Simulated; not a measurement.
The gradient vanishes at this geometry of C2H4.

```xyz
6

C      0.0723     0.0317    -0.7164
C      0.0723     0.0317     0.7164
H     -0.7998    -0.3503    -1.2980
H     -0.7998    -0.3503     1.2980
H      1.0554    -0.4301     0.0000
H      0.3995     1.0674     0.0000
```
Charge 0, spin multiplicity 1.

### Question
Minimum or saddle, according to PBE/def2-TZVP, restricted?

### Answer
Saddle of order 2, 1627i, 1392i cm⁻¹. Modes (cm⁻¹): 1627i, 1392i, 651, 860, 1131, 1194, 1199, 1400, 2235, 2272, 2800, 2837. The lowest imaginary mode moves mainly H6, H5. Stepping along it and relaxing lowers the energy by 130.0 kcal/mol: the atoms rearrange to a network that is planar, 5 bonds (2 C with 3 neighbours), SMILES C=C, and the point group is then D2h (minimum).  So large a drop along so stiff a mode may mean that the electronic configuration changes on the way.
